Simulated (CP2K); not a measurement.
**MP2/def2-SVP run of C5H6 (2-methyl-1-buten-3-yne)**

What is the energy change on altering one bond length of C5H6 (2-methyl-1-buten-3-yne) at MP2/def2-SVP? 

Program for the calculation: CP2K 2026.2.

### 1 The system as given

C5H6 has 11 atoms, charge 0, and is taken as a singlet. SMILES: `C#CC(=C)C`. Geometry: relaxed at PBE0-D4/def2-TZVP.

Bond lengths: C1–C2 1.203 Å, C2–C3 1.426 Å, C3–C4 1.335 Å, C3–C5 1.500 Å, C1–H6 1.064 Å, C4–H7 1.084 Å, C4–H8 1.082 Å, C5–H9 1.093 Å, C5–H10 1.093 Å, C5–H11 1.090 Å. Some angles: C1–C2–C3 177.6°, C2–C3–C4 120.8°, C2–C3–C5 116.1°, C4–C3–C5 123.1°, C2–C1–H6 179.2°, C3–C4–H7 120.7°, C3–C4–H8 121.4°, C3–C5–H9 110.6°, C3–C5–H10 110.6°, C3–C5–H11 110.8°.

### 2 The energy at MP2/def2-SVP

File qs.inp:

```
&GLOBAL
  PROJECT qs
  RUN_TYPE ENERGY
  PRINT_LEVEL MEDIUM
&END GLOBAL

&FORCE_EVAL
  METHOD QUICKSTEP
  &DFT
    BASIS_SET_FILE_NAME ./def2_svp.basis
    POTENTIAL_FILE_NAME POTENTIAL
    CHARGE 0
    MULTIPLICITY 1
    &QS
      METHOD GAPW
      EPS_DEFAULT 1.0E-10
    &END QS
    &MGRID
      CUTOFF 280
      REL_CUTOFF 50
      NGRIDS 4
    &END MGRID
    &POISSON
      PERIODIC NONE
      POISSON_SOLVER MULTIPOLE
    &END POISSON
    ! SCF settings
    &SCF
      SCF_GUESS ATOMIC
      EPS_SCF 1.0E-07
      MAX_SCF 80
      ADDED_MOS 10
      &DIAGONALIZATION
        ALGORITHM STANDARD
      &END DIAGONALIZATION
      &MIXING
        METHOD DIRECT_P_MIXING
        ALPHA 0.4
      &END MIXING
    &END SCF
    &XC
      &XC_FUNCTIONAL NONE
      &END XC_FUNCTIONAL
      &HF
        FRACTION 1
        &SCREENING
          EPS_SCHWARZ 1.0E-10
          SCREEN_ON_INITIAL_P F
        &END SCREENING
        &INTERACTION_POTENTIAL
          POTENTIAL_TYPE COULOMB
        &END INTERACTION_POTENTIAL
        &MEMORY
          MAX_MEMORY 1050
        &END MEMORY
      &END HF
      ! correlation from orbitals
      &WF_CORRELATION
        &MP2
          METHOD DIRECT_CANONICAL
        &END MP2
        MEMORY 900
      &END WF_CORRELATION
    &END XC
    &PRINT
      &MOMENTS
        PERIODIC F
        REFERENCE COM
        MAX_MOMENT 1
      &END MOMENTS
      &MO ON
        ENERGIES T
        OCCUPATION_NUMBERS T
        NDIGITS 6
        &EACH
          QS_SCF 0
        &END EACH
        ADD_LAST NUMERIC
      &END MO
      &LOWDIN ON
      &END LOWDIN
      &HIRSHFELD OFF
      &END HIRSHFELD
      &MO_MOLDEN ON
        NDIGITS 8
      &END MO_MOLDEN
    &END PRINT
  &END DFT
  ! structure
  &SUBSYS
    ! vacuum box
    &CELL
      ABC [angstrom] 10.7 11.7 9.5
      PERIODIC NONE
    &END CELL
    &COORD
      C     -1.345100     1.765600     1.023600
      C     -0.786700     0.836000     0.502900
      C     -0.073000    -0.237900    -0.105500
      C     -0.718400    -1.309500    -0.570900
      C      1.416500    -0.080200    -0.182900
      H     -1.852900     2.580700     1.482100
      H     -0.174900    -2.125300    -1.033200
      H     -1.795300    -1.393800    -0.500600
      H      1.842600     0.040200     0.816500
      H      1.678700     0.815000    -0.752400
      H      1.874100    -0.947800    -0.659100
    &END COORD
    &TOPOLOGY
      &CENTER_COORDINATES
      &END CENTER_COORDINATES
    &END TOPOLOGY
    &KIND C
      BASIS_SET def2-SVP
      POTENTIAL ALL
      LEBEDEV_GRID 194
      RADIAL_GRID 100
    &END KIND
    &KIND H
      BASIS_SET def2-SVP
      POTENTIAL ALL
      LEBEDEV_GRID 194
      RADIAL_GRID 100
    &END KIND
  &END SUBSYS
&END FORCE_EVAL
```

Launch:

```console
OMP_NUM_THREADS=1 cp2k.psmp -i qs.inp -o qs.out
```

Output:

```text
CP2K| version string:                                       CP2K version 2026.2
[...]
 GLOBAL| Method name                                                        CP2K
[...]
 GLOBAL| Run type                                                         ENERGY
[...]
 DFT| Spin restricted Kohn-Sham (RKS) calculation                            RKS
 DFT| Multiplicity                                                             1
[...]
 DFT| Charge                                                                   0
[...]
 QS| Method:                                                                GAPW
[...]
 QS| Density cutoff [a.u.]:                                                140.0
[...]
 QS| Relative density cutoff [a.u.]:                                        25.0
[...]
                             - Atoms:                                         11
[...]
                             - Spherical basis functions:                    100
[...]
 Number of electrons:                                                         36
[...]
     1 P_Mix/Diag. 0.40E+00    3.0     0.46405569      -194.4893479842 -1.94E+02
[...]
    22 DIIS/Diag.  0.24E-06    0.6     0.00000004      -192.6064384375 -2.27E-13
  *** SCF run converged in    22 steps ***
[...]
  Overlap energy of the core charge distribution:               0.00007593153046
  Self energy of the core charge distribution:               -154.02657684847242
  Core Hamiltonian energy:                                    -33.93558147246641
  Hartree energy:                                              63.40932456665980
  Exchange-correlation energy:                                  0.00000000000000
  Hartree-Fock Exchange energy:                               -27.94468138020083
[...]
                     Mulliken Population Analysis
 #  Atom  Element  Kind  Atomic population                           Net charge
       1     C        1          6.333111                             -0.333111
       2     C        1          5.791358                              0.208642
       3     C        1          6.267648                             -0.267648
       4     C        1          6.007439                             -0.007439
       5     C        1          5.916399                              0.083601
       6     H        2          0.924199                              0.075801
       7     H        2          0.949924                              0.050076
       8     H        2          0.941636                              0.058364
       9     H        2          0.950046                              0.049954
      10     H        2          0.950054                              0.049946
      11     H        2          0.968184                              0.031816
 # Total charge                             36.000000                 -0.000000
[...]
  Dipole moment [Debye]
    X=  0.4006536E+00 Y= -0.2078261E+00 Z= -0.1472521E+00  Total=      0.4747612
[...]
 ENERGY| Total FORCE_EVAL ( QS ) energy [hartree]           -193.279295009136320
[...]
```

Wall time 21 s (1 thread of Arm Neoverse V1, shared host); peak memory 0.58 GiB.

### 3 The distorted shape

File job.inp:

```
&FORCE_EVAL
   METHOD QUICKSTEP
   &DFT
      BASIS_SET_FILE_NAME ./def2_svp.basis
      POTENTIAL_FILE_NAME POTENTIAL
      &QS
         METHOD GAPW
         EPS_DEFAULT 1.0E-10
      &END
      &MGRID
         CUTOFF 280
         REL_CUTOFF 50
         NGRIDS 4
      &END
      &POISSON
         PERIODIC NONE
         POISSON_SOLVER MULTIPOLE
      &END
      &SCF
         SCF_GUESS ATOMIC
         EPS_SCF 1.0E-06
         MAX_SCF 30
         &OT
            MINIMIZER DIIS
            PRECONDITIONER FULL_ALL
         &END
         &OUTER_SCF
            EPS_SCF 1.0E-06
            MAX_SCF 5
         &END
      &END
      &XC
         &XC_FUNCTIONAL NONE
         &END
         &HF
            FRACTION 1
            &SCREENING
               EPS_SCHWARZ 1.0E-10
            &END
            &MEMORY
               MAX_MEMORY 1050
            &END
         &END
         &WF_CORRELATION
            &MP2
               METHOD DIRECT_CANONICAL
            &END
            MEMORY 900
         &END
      &END
      &PRINT
         &MOMENTS
            PERIODIC F
            REFERENCE COM
            MAX_MOMENT 1
         &END
         &MO_CUBES
            NLUMO 3
            NHOMO -1
            WRITE_CUBE F
         &END
         &LOWDIN ON
         &END
         &HIRSHFELD OFF
         &END
      &END
   &END
   &SUBSYS
      &CELL
         ABC 11.1 12.2 9.8
         PERIODIC NONE
      &END
      &COORD
         C      4.015883     7.906362     5.851243
         C      4.574284     6.976762     5.330543
         C      5.644816     5.365937     4.417957
         C      4.999416     4.294337     3.952557
         C      7.134316     5.523637     4.340557
         H      3.508083     8.721462     6.309743
         H      5.542916     3.478538     3.490257
         H      3.922516     4.210038     4.022857
         H      7.560416     5.644038     5.339957
         H      7.396516     6.418837     3.771057
         H      7.591916     4.656038     3.864357
      &END
      &KIND C
         BASIS_SET def2-SVP
         POTENTIAL ALL
         LEBEDEV_GRID 194
         RADIAL_GRID 100
      &END
      &KIND H
         BASIS_SET def2-SVP
         POTENTIAL ALL
         LEBEDEV_GRID 194
         RADIAL_GRID 100
      &END
   &END
&END

&GLOBAL
   PROJECT_NAME job
   RUN_TYPE ENERGY
   PRINT_LEVEL MEDIUM
&END
```

Launch:

```console
OMP_NUM_THREADS=1 cp2k.psmp -i job.inp > job.out 2>&1
```

Output:

```text
CP2K| version string:                                       CP2K version 2026.2
[...]
 GLOBAL| Method name                                                        CP2K
[...]
 GLOBAL| Run type                                                         ENERGY
[...]
 DFT| Spin restricted Kohn-Sham (RKS) calculation                            RKS
 DFT| Multiplicity                                                             1
[...]
 DFT| Charge                                                                   0
[...]
 QS| Method:                                                                GAPW
[...]
 QS| Density cutoff [a.u.]:                                                140.0
[...]
 QS| Relative density cutoff [a.u.]:                                        25.0
[...]
                             - Atoms:                                         11
[...]
                             - Spherical basis functions:                    100
[...]
 Number of electrons:                                                         36
[...]
     1 OT DIIS     0.15E+00    2.8     0.31788109      -176.2345028870 -1.76E+02
[...]
    14 OT DIIS     0.15E+00    0.6     0.00000046      -192.4828860118 -8.81E-10
  *** SCF run converged in    14 steps ***
[...]
  Overlap energy of the core charge distribution:               0.00007530027366
  Self energy of the core charge distribution:               -154.02657684847242
  Core Hamiltonian energy:                                    -34.50936534146467
  Hartree energy:                                              63.98885303992701
  Exchange-correlation energy:                                  0.00000000000000
  Hartree-Fock Exchange energy:                               -27.72130518274009
[...]
                     Mulliken Population Analysis
 #  Atom  Element  Kind  Atomic population                           Net charge
       1     C        1          6.383099                             -0.383099
       2     C        1          5.952617                              0.047383
       3     C        1          6.068513                             -0.068513
       4     C        1          6.051125                             -0.051125
       5     C        1          5.970076                              0.029924
       6     H        2          0.929199                              0.070801
       7     H        2          0.921164                              0.078836
       8     H        2          0.912189                              0.087811
       9     H        2          0.932136                              0.067864
      10     H        2          0.932016                              0.067984
      11     H        2          0.947867                              0.052133
 # Total charge                             36.000000                  0.000000
[...]
  Dipole moment [Debye]
    X=  0.1480528E+01 Y= -0.1776204E+01 Z= -0.1042358E+01  Total=      2.5364091
[...]
 WARNING : did not converge in ot_eigensolver
 number of iterations          299  exceeded maximum
 current gradient / target gradient   1.5960281272680736E-004  /    1.0000000000000001E-005
[...]
 HOMO - LUMO gap [eV] :   13.156907
[...]
 ENERGY| Total FORCE_EVAL ( QS ) energy [hartree]           -193.161409610963460
[...]
```

It took 36 s on 1 thread of Arm Neoverse V1, shared host; peak memory 0.66 GiB.

### 4 What came out

At MP2/def2-SVP:

| quantity | value |
| --- | --- |
| first shape: total energy | -193.27930 Eh |
| first shape: dipole moment (of the density that the program reports) | 0.47 D |
| first shape: HOMO energy (Hartree–Fock orbitals) | -9.20 eV |
| first shape: LUMO energy (Hartree–Fock orbitals) | 3.32 eV |
| first shape: HOMO–LUMO gap (Hartree–Fock orbitals) | 12.52 eV |
| first shape: correlation energy | -672.9 mEh |
| distorted shape: total energy | -193.16141 Eh |
| distorted shape: dipole moment (of the density that the program reports) | 2.54 D |
| distorted shape: HOMO energy (Hartree–Fock orbitals) | -10.20 eV |
| distorted shape: LUMO energy (Hartree–Fock orbitals) | 2.96 eV |
| distorted shape: HOMO–LUMO gap (Hartree–Fock orbitals) | 13.16 eV |
| distorted shape: correlation energy | -678.5 mEh |
| energy change with the C2–C3 bond stretched from 1.426 to 2.139 Å | 3.208 eV |

In words: With the C2–C3 bond stretched from 1.426 to 2.139 Å the energy rises by 3.21 eV (310 kJ/mol). The first shape isn't relaxed at this level, so the change isn't measured from a minimum.
